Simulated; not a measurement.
**GaS (P6₃/mmc, No. 194)**

All values below come from r²SCAN0 (plane waves, PAW).

Settings: plane-wave cutoff 520 eV, 9×9×2 k mesh (along the axes of the cell as run), Fermi–Dirac smearing 0.01 eV, scalar-relativistic PAW data made under PBE.

Cell (relaxed with PBEsol):

```
GaS
1.0
    3.56856     0.00000     0.00000
   -1.78428     3.09046     0.00000
    0.00000     0.00000    16.02888
Ga S
4 4
Direct
  0.33333   0.66667   0.32602
  0.66667   0.33333   0.67398
  0.66667   0.33333   0.82602
  0.33333   0.66667   0.17398
  0.33333   0.66667   0.89382
  0.66667   0.33333   0.10618
  0.66667   0.33333   0.39382
  0.33333   0.66667   0.60618
```

| Quantity | Value |
|---|---|
| band gap | 3.43 eV (indirect) |
| smallest direct gap on the k points sampled | 3.99 eV |

Note: the cell comes from a level without a dispersion term, which matters for the spacing of layers, chains or molecules; cell and atoms aren't relaxed at this level (largest force component 0.28 eV/Å, pressure -0.3 GPa); the cell has widely spaced layers and the level no dispersion term, so their spacing and the moduli can rest on weak binding.

Spin–orbit coupling is not included.

Computed values are for the static lattice.

The program is a quantum-chemistry and plane-wave code.
